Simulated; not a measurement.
Reactions of `CC(N)(F)F`.

Isolated molecules relaxed with PBE0-D4/def2-TZVP; ΔE leaves out vibrations. CCSD(T)/CBS is the MP2 limit (def2-TZVPP, def2-QZVPP) plus CCSD(T) − MP2 in def2-TZVPP, frozen cores. This one scheme is used for every species, atoms too. For atomizations the MP2-based limit and the directly extrapolated one differ by several kJ/mol either way, and by 10 to 25 for some Ge, Se and Sn compounds, so smaller differences from it don't rank the levels. Open shells (•) are unrestricted, without spin–orbit coupling. Spin–orbit coupling would lower the free atoms: a little for C, F. One conformer a species, not always the lowest.

Problem. Order these by ΔE at CCSD(T)/CBS, lowest first. (Best estimate.)
A. `CC(N)(F)F` + H₂S → `CC(N)(F)S` + H–F
B. `CC(N)(F)F` + H₂S → `NC(F)(F)S` + CH₄
C. `CC(N)(F)F` + H₂ → `CC(N)F` + H–F
D. `CC(N)(F)F` + `C=N` → `C=NC(C)(F)F` + NH₃
E. `CC(N)(F)F` → 2 C• + 2 F• + 5 H• + N•
F. `CC(N)(F)F` → `F[C]F` + CH₃NH₂

Solution. C (-55.7 kJ/mol), D (-4.8 kJ/mol), A (+10.6 kJ/mol), B (+38.8 kJ/mol), F (+322.9 kJ/mol), E (+3839.0 kJ/mol).

Largest T1 diagnostic: 0.017, for `F[C]F`.

Wall-clock times of runs on species here (2 to 11 atoms): PBE0-D4/def2-TZVPP single point (13 runs), 0.05 to 3.6 s each; MP2/def2-QZVPP single point (6 runs), 4.9 to 24 s each. They ran on 2 to 4 threads of various AMD EPYC, Arm Neoverse and Intel Xeon processors (where recorded). Some hosts were shared, so the times are rough. The program was a development build.
